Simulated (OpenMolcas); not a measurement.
**BH2 (boron dihydride) at 4 levels**

Wanted: a comparison of 4 runs (ROHF/3-21G, UHF/3-21G, U-r2SCAN/3-21G, ROCCSD(T)/3-21G) of BH2 (boron dihydride). 

Program for the calculation: OpenMolcas 26.06.

## 1. The structure to begin with

BH2: 3 atoms, total charge 0, spin state doublet. SMILES: `[BH2]`. The B1–H3 distance was set to 1.449 Å, away from the relaxed value.

Bond lengths: B1–H2 1.159 Å. A long bond or contact: B1–H3 1.449 Å.

## 2. A single-point energy at ROHF/3-21G (run 1)

step1.input reads:

```
&GATEWAY
 BASLIB=$CurrDir
 COORD
 3
 angstrom
 B        0.464245      -0.003031       0.258195
 H        0.481425       1.148519       0.390535
 H       -0.542860      -0.819090      -0.389630
 BASIS=3-21G
 GROUP=NoSym

&SEWARD

&SCF
 UHF
 SPIN=2
 PRORBITALS=1 1

&RASSCF
 FILEORB=$Project.UnaOrb
 SPIN=2
 NACTEL=1 0 0
 INACTIVE=3
 RAS2=1
 OUTORBITALS=Canonical
 ORBLISTING=Nothing
```

The basis set 3-21G is read from a file made from the Basis Set Exchange's data (not shown).

Command:

```
export MOLCAS_MEM=1860
pymolcas step1.input > step1.log
```

Standard output:

```text
--- Start Module: gateway ---
[...]
--- Stop Module: gateway /rc=_RC_ALL_IS_WELL_ ---
[...]
      Basis functions           13
[...]
--- Start Module: scf ---
[...]
       Convergence after  11 Iterations
[...]
::    Total SCF energy                                -25.5797418608
[...]
      Total spin, S                                     0.5010171990
[...]
--- Stop Module: scf /rc=_RC_ALL_IS_WELL_ ---
--- Start Module: rasscf ---
[...]
      Number of active orbitals                  1
[...]
      Spin quantum number                      0.5
[...]
      Active orbitals                            1
[...]
      Number of CSFs                             1
[...]
      Number of root(s) required                 1
[...]
      Convergence after  7 iterations
[...]
      printout of CI-coefficients larger than  0.05 for root  1
      energy=     -25.579316
      conf/sym  1     Coeff  Weight
             1  u   1.00000 1.00000
      Natural orbitals and occupation numbers for root  1
      sym 1:   1.000000
      ************************************************************************************************************************
      *                                                    Final results                                                     *
[...]
::    RASSCF root number  1 Total energy:    -25.57931645
[...]
      Total electronic charge=    7.000000
      Total            charge=   -0.000000
[...]
      Dipole Moment (debye):
      Origin of the operator (angstrom)=    0.3876    0.0229    0.2183
                   X= -6.3165E-03               Y=  4.1746E-01               Z=  4.0990E-02           Total=  4.1951E-01
      Quadrupole Moment (debye*angstrom):
[...]
--- Stop Module: rasscf /rc=_RC_ALL_IS_WELL_ ---
[...]
```

Run time: 2.2 s. Hardware: 1 thread of Arm Neoverse V1, shared host; peak memory 0.37 GiB.

## 3. A single-point energy at UHF/3-21G (run 2)

run.input reads:

```
* BH2 Hartree-Fock

&GATEWAY
 BasLib = $CurrDir
 Coord
 3
 angstrom
 B        0.464245      -0.003031       0.258195
 H        0.481425       1.148519       0.390535
 H       -0.542860      -0.819090      -0.389630
 Basis = 3-21G
 Group = NoSym

&SEWARD

&SCF
 UHF
 Spin = 2
 Thresholds = 1e-10 1e-07 1e-07 1e-05
 PrOrbitals = 1 1
```

The basis set 3-21G is read from a file made from the Basis Set Exchange's data (not shown).

Command:

```
export MOLCAS_MEM=1860
pymolcas run.input > run.log
```

Standard output:

```text
--- Start Module: gateway ---
[...]
--- Stop Module: gateway /rc=_RC_ALL_IS_WELL_ ---
--- Start Module: seward ---
[...]
      Basis functions           13
--- Stop Module: seward /rc=_RC_ALL_IS_WELL_ ---
--- Start Module: scf ---
[...]
       Convergence after  13 Iterations
[...]
::    Total SCF energy                                -25.5797418608
[...]
      Total spin, S                                     0.5010171999
[...]
      Total electronic charge=    7.000000
      Total            charge=   -0.000000
[...]
      Dipole Moment (debye):
      Origin of the operator (angstrom)=    0.3876    0.0229    0.2183
                   X= -5.8408E-04               Y=  4.0806E-01               Z=  4.3181E-02           Total=  4.1034E-01
      Quadrupole Moment (debye*angstrom):
[...]
--- Stop Module: scf /rc=_RC_ALL_IS_WELL_ ---
[...]
```

It took 1.7 s on 1 thread of Arm Neoverse V1, shared host; peak memory 0.37 GiB.

Run 3 isn't shown in full; the table further down has it.

## 4. A single-point energy at ROCCSD(T)/3-21G (run 4)

run.input reads:

```
* BH2 CCSD(T)

&gateway
 baslib=$CurrDir
 coord
 3
 angstrom
 B        0.464245      -0.003031       0.258195
 H        0.481425       1.148519       0.390535
 H       -0.542860      -0.819090      -0.389630
 basis=3-21G
 group=NoSym

&seward

&scf
 uhf
 spin=2
 thresholds=1e-10 1e-07 1e-07 1e-05
 prorbitals=1 1

&rasscf
 fileorb=$Project.UnaOrb
 spin=2
 nactel=1 0 0
 inactive=3
 ras2=1
 outorbitals=Canonical
 orblisting=Nothing

&motra
 jobiph
 frozen=1

&ccsdt
 cct
 triples=3
 iterations=80
 accuracy=1e-08
 extrapolation=5 4
```

The basis set 3-21G is read from a file made from the Basis Set Exchange's data (not shown).

Command:

```
export MOLCAS_MEM=1860
pymolcas run.input > run.log
```

Standard output:

```text
--- Start Module: gateway ---
[...]
--- Stop Module: gateway /rc=_RC_ALL_IS_WELL_ ---
[...]
      Basis functions           13
[...]
       Convergence after  13 Iterations
[...]
::    Total SCF energy                                -25.5797418608
[...]
      Total spin, S                                     0.5010171999
[...]
      Number of active orbitals                  1
[...]
      Spin quantum number                      0.5
[...]
      Active orbitals                            1
[...]
      Number of CSFs                             1
[...]
      Number of root(s) required                 1
[...]
      Convergence after  7 iterations
[...]
      printout of CI-coefficients larger than  0.05 for root  1
      energy=     -25.579316
      conf/sym  1     Coeff  Weight
             1  u   1.00000 1.00000
      Natural orbitals and occupation numbers for root  1
      sym 1:   1.000000
      ************************************************************************************************************************
      *                                                    Final results                                                     *
[...]
::    RASSCF root number  1 Total energy:    -25.57931645
[...]
      Total electronic charge=    7.000000
      Total            charge=   -0.000000
[...]
      Dipole Moment (debye):
      Origin of the operator (angstrom)=    0.3876    0.0229    0.2183
                   X= -6.3165E-03               Y=  4.1746E-01               Z=  4.0990E-02           Total=  4.1951E-01
      Quadrupole Moment (debye*angstrom):
[...]
--- Start Module: motra ---
[...]
      *** WARNING: Default frozen orbitals is overwritten by user input.
      *** Default values:   1
[...]
--- Stop Module: motra /rc=_RC_ALL_IS_WELL_ ---
--- Start Module: ccsdt ---
[...]
      Convergence after                    15  Iterations
      Total energy (diff) :     -25.63659958      -0.00000001
[...]
 METHOD                       : CCSD+T(CCSD)+<T3(1)WT1>+<T3(1)UT2> = CCSD(T)
[...]
       CCSD     =       -25.6365995824335
[...]
--- Stop Module: ccsdt /rc=_RC_ALL_IS_WELL_ ---
[...]
```

Run time: 2.4 s. Hardware: 1 thread of Arm Neoverse V1, shared host; peak memory 0.37 GiB.

## 5. Overview of the runs

```csv
run,level,SCF convergence threshold,integration grid,energy (Eh),dipole moment (D),wall time
1,ROHF/3-21G,–,–,-25.579316,0.42,2.2 s
2,UHF/3-21G,1e-10,–,-25.579742,0.41,1.7 s
3,U-r2SCAN/3-21G,1e-10,UltraFine,-25.740048,0.46,5.1 s
4,ROCCSD(T)/3-21G,1e-10,–,-25.637358,–,2.4 s
```

## 6. Results

| quantity | value |
| --- | --- |
| run 4: total energy | -25.63736 Eh |
| run 4: (T) correction | -0.76 mEh |

In words: Over runs 1, 2, 3 the dipole moment (its size) runs from 0.41 D (UHF/3-21G) to 0.46 D (U-r2SCAN/3-21G). All runs together took 12 s, the longest 5.1 s.
